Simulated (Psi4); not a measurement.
**TDA-EDF2/DZP (Cartesian functions, save jk yes) run of C2H5N (aziridine)**

Wanted: the vertical excitations of C2H5N (aziridine). 

Program for the calculation: Psi4 1.11.

### 1 The molecule

C2H5N has 8 atoms, charge 0, and is taken as a singlet. As SMILES, `C1CN1`. The coordinates come from a GFN2-xTB relaxation.

Bond lengths: C1–C2 1.477 Å, C1–N3 1.443 Å, C2–N3 1.444 Å, C1–H4 1.084 Å, C1–H5 1.081 Å, C2–H6 1.081 Å, C2–H7 1.084 Å, N3–H8 1.015 Å. Some angles: C1–C2–N3 59.2°, C2–C1–N3 59.2°, C1–N3–C2 61.5°, C1–C2–H6 119.0°, C1–C2–H7 118.9°, N3–C2–H6 114.6°, N3–C2–H7 119.8°, C2–C1–H4 118.9°, C2–C1–H5 119.0°, N3–C1–H4 119.8°.

### 2 The vertical excitations at TDA-EDF2/DZP (Cartesian functions, save jk yes)

The input, job.inp:

```
memory 1600 MB

molecule {
  C
  C 1 1.477058
  N 1 1.443346 2 59.23521
  H 1 1.084248 3 119.83106 2 107.91789
  H 1 1.081468 4 114.32568 3 -141.86024
  H 2 1.081488 3 114.64455 1 110.29085
  H 2 1.084313 6 114.36274 3 -143.92818
  H 3 1.015349 1 114.13526 5 144.16297
  symmetry c1
}

set {
  basis               DZP
  reference           rks
  scf_type            pk
  save_jk             true
  s_orthogonalization partialcholesky
}

from psi4.driver.procrouting.response.scf_response import tdscf_excitations
e_tot, wfn = energy('edf2', return_wfn=True)
states = tdscf_excitations(wfn, states=5, tda=True)
print_variables()
```

Run with:

```sh
$ psi4 job.inp job.out -n 1
```

job.out:

```text
Psi4 1.11 release

   => Loading Basis Set <=

    Name: DZP
    Role: ORBITAL
    Keyword: BASIS

         ---------------------------------------------------------
                                   SCF
                              RKS Reference
                        1 Threads,   1525 MiB Core
         ---------------------------------------------------------

  ==> Geometry <==

    Molecular point group: c1
    Full point group: C1

    Geometry (in Angstrom), charge = 0, multiplicity = 1:

       Center              X                  Y                   Z               Mass
    ------------   -----------------  -----------------  -----------------  -----------------
         C            0.019652447711    -0.419114977826    -0.738418903295    12.000000000000
         C            0.019652447711    -0.419114977826     0.738639096705    12.000000000000
         N            0.019652447711     0.821115291241    -0.000125902240    14.003074004430
[... 4 lines of this table left out ...]
         H           -0.873216262630     1.304560046445    -0.000601885923     1.007825032230

  Running in c1 symmetry.

  Rotational constants: A =      0.78850  B =      0.71573  C =      0.45733 [cm^-1]
  Rotational constants: A =  23638.65110  B =  21457.00468  C =  13710.43249 [MHz]
  Nuclear repulsion =   76.851020660668667

  Charge       = 0
  Multiplicity = 1
  Electrons    = 24
  Nalpha       = 12
  Nbeta        = 12

  ==> Algorithm <==

  SCF Algorithm Type is PK.
  DIIS enabled.
  MOM disabled.
  Fractional occupation disabled.
  Guess Type is SAD.
  Energy threshold   = 1.00e-06
  Density threshold  = 1.00e-06
  Integral threshold = 1.00e-12

  ==> Primary Basis <==

  Basis Set: DZP
    Blend: DZP
    Number of shells: 36
    Number of basis functions: 73
    Number of Cartesian functions: 73
    Spherical Harmonics?: false
    Max angular momentum: 2

  ==> DFT Potential <==

   => LibXC <=

    Version 7.1.2

[... 94 lines left out ...]
                        Total Energy        Delta E     RMS |[F,P]|
[... 2 lines left out ...]
   @RKS iter   1:  -133.53041615832996    2.17427e-02   1.02047e-02 DIIS/ADIIS
[... 1 line left out ...]
   @RKS iter   3:  -133.83416542236336   -5.91304e-01   1.20416e-03 DIIS/ADIIS
[... 1 line left out ...]
   @RKS iter   5:  -133.83774065313196   -1.42885e-03   6.82753e-05 DIIS
[... 1 line left out ...]
   @RKS iter   7:  -133.83775165522661   -1.69761e-07   1.70296e-06 DIIS
[... 1 line left out ...]
  Energy and wave function converged.
[... 31 lines left out ...]
  @RKS Final Energy:  -133.83775166293776
[... 4 lines left out ...]
    One-Electron Energy =                -331.7249543420557529
[... 1 line left out ...]
    DFT Exchange-Correlation Energy =     -16.3718624155945598
[... 1 line left out ...]
    VV10 Nonlocal Energy =                  0.0000000000000000
[... 15 lines left out ...]
 Dipole X            :          0.1402704           -0.6947732           -0.5545028
[... 1 line left out ...]
 Dipole Z            :          0.0006047           -0.0008176           -0.0002129
[... 45 lines left out ...]
  DavidsonSolver iter   5:   3.61566e-08  9.41520e-05     37      Converged
[... 6 lines left out ...]
                                    Excitation Energy         Total Energy        Oscillator Strength             Rotatory Strength
[... 15 lines left out ...]
Excited State    2 (1 A):   0.30430 au   149.73 nm f = 0.0428
[... 8 lines left out ...]
Excited State    4 (1 A):   0.33502 au   136.00 nm f = 0.0074
[... 4 lines left out ...]
Excited State    5 (1 A):   0.36448 au   125.01 nm f = 0.0505
  Sums of squares: Xssq =  1.000000e+00
     10a  ->  16a     0.102799 ( 1.057%)
     12a  ->  17a    -0.983226 (96.673%)

******************************************************************************************
**********                               WARNING                                **********
**********       The names of excited state variables changed between 1.5       **********
**********     and 1.6. For a quick solution, remove the symmetry specifier     **********
**********   from the variable name. For full details, see 'Notes on Psivars'   **********
**********                        in the documentation.                         **********
******************************************************************************************

  Variable Map:
  ----------------------------------------------------------------------------
  "CURRENT ENERGY"              =>    -133.837751662938
  "CURRENT REFERENCE ENERGY"    =>    -133.837751662938
  "DD SOLVATION ENERGY"         =>       0.000000000000
  "DFT FUNCTIONAL TOTAL ENERGY" =>    -133.837751662938
  "DFT TOTAL ENERGY"            =>    -133.837751662938
  "DFT VV10 ENERGY"             =>       0.000000000000
  "DFT XC ENERGY"               =>     -16.371862415595
  "GRID ELECTRONS ALPHA"        =>      11.999989222993
  "GRID ELECTRONS BETA"         =>      11.999989222993
  "GRID ELECTRONS TOTAL"        =>      23.999978445987
  "NUCLEAR REPULSION ENERGY"    =>      76.851020660669
  "ONE-ELECTRON ENERGY"         =>    -331.724954342056
  "PCM POLARIZATION ENERGY"     =>       0.000000000000
  "PE ENERGY"                   =>       0.000000000000
  "SCF ITERATION ENERGY"        =>    -133.837751662938
  "SCF ITERATIONS"              =>       8.000000000000
  "SCF TOTAL ENERGY"            =>    -133.837751662938
  "TWO-ELECTRON ENERGY"         =>     137.408044434044
  "XC GRID RADIAL POINTS"       =>      75.000000000000
  "XC GRID SPHERICAL POINTS"    =>     302.000000000000
  "XC GRID TOTAL POINTS"        =>  172678.000000000000

  Array Variable Map:
  ----------------------------------------------------------------------------
  "CURRENT DIPOLE"              =>      -0.554502760265 ... -0.000212891102 1 by 3
  "SCF DIPOLE"                  =>      -0.554502760265 ... -0.000212891102 1 by 3
  "SCF TOTAL ENERGIES"          =>    -133.552158824181 ... -133.837751662938 1 by 9

    Psi4 run time: 0:00:11.31
```

Wall time 13 s (1 thread of Intel Xeon 6975P-C (Granite Rapids), shared host); peak memory 0.61 GiB.

The roots found:

```
excited state  energy (eV)  strength  label
            1        7.692    0.0131    A 1
            2        8.280    0.0428    A 1
            3        8.852    0.0528    A 1
            4        9.116    0.0074    A 1
            5        9.918    0.0505    A 1
```

### 3 What came out

Level: TDA-EDF2/DZP (Cartesian functions, save jk yes).

| quantity | value |
| --- | --- |
| ground-state or mean-field energy | -133.83775 Eh |
| dipole moment (EDF2 Kohn–Sham density) | 1.71 D |
| HOMO energy (EDF2 Kohn–Sham orbitals) | -6.30 eV |
| LUMO energy (EDF2 Kohn–Sham orbitals) | 2.53 eV |
| HOMO–LUMO gap (EDF2 Kohn–Sham orbitals) | 8.83 eV |
| lowest excitation energy | 7.69 eV |

**Reading.** The brightest of the 5 transitions from the ground state lies at 8.85 eV (140 nm, f = 0.053); the lowest, at 7.69 eV, has f = 0.013. Roots above 6.3 eV lie over the negative of the HOMO energy, where a finite basis gives discretised continuum or poorly described Rydberg states.
